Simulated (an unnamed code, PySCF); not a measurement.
This unnamed-code input computes a r2SCAN/def2-TZVPD energy:

Unnamed-code input:
```yaml
crystal:
  periodic: [false, false, false]
  atoms:
    - {symbol: O, position_ang: [0.00640950, 0.00082813, 1.39432741]}
    - {symbol: C, position_ang: [0.00085310, 0.00011022, 0.18558322]}
    - {symbol: C, position_ang: [-0.00523531, 1.28535289, -0.61238490]}
    - {symbol: C, position_ang: [-0.00038784, -1.28607943, -0.61087992]}
    - {symbol: H, position_ang: [0.00270891, 2.14131370, 0.05812234]}
    - {symbol: H, position_ang: [-0.00216275, -2.14124313, 0.06068828]}
    - {symbol: H, position_ang: [-0.88988472, 1.32626971, -1.25304413]}
    - {symbol: H, position_ang: [0.86529604, 1.32407970, -1.27214134]}
    - {symbol: H, position_ang: [0.87833452, -1.32776204, -1.25959603]}
    - {symbol: H, position_ang: [-0.87694764, -1.32558514, -1.26255881]}
basis:
  gaussian:
    orbitals: def2-TZVPD
hamiltonian:
  xc: {name: r2SCAN}
output: {forces: true}
```

Q: Write an input for the same energy in PySCF and say what it gives.

A: 
```python
from pyscf import gto, scf, dft

mol = gto.M(
    atom='''
    O     0.00640950    0.00082813    1.39432741
    C     0.00085310    0.00011022    0.18558322
    C    -0.00523531    1.28535289   -0.61238490
    C    -0.00038784   -1.28607943   -0.61087992
    H     0.00270891    2.14131370    0.05812234
    H    -0.00216275   -2.14124313    0.06068828
    H    -0.88988472    1.32626971   -1.25304413
    H     0.86529604    1.32407970   -1.27214134
    H     0.87833452   -1.32776204   -1.25959603
    H    -0.87694764   -1.32558514   -1.26255881
    ''',
    basis='def2-tzvpd',
    charge=0,
    spin=0,
    verbose=4,
)

mf = dft.RKS(mol, xc='r2scan').density_fit(auxbasis='def2-universal-jkfit')
mf.grids.level = 4
mf.conv_tol = 1e-9
mf.max_cycle = 100
mf.max_memory = 1500
mf.kernel()
if not mf.converged:
    mf = mf.newton()
    mf.kernel(mf.make_rdm1())
mf.analyze()
```
It gives -193.11936 Eh, and the unnamed code -193.11926 Eh, a difference of 0.10 mEh, from the treatment of integrals and grids.
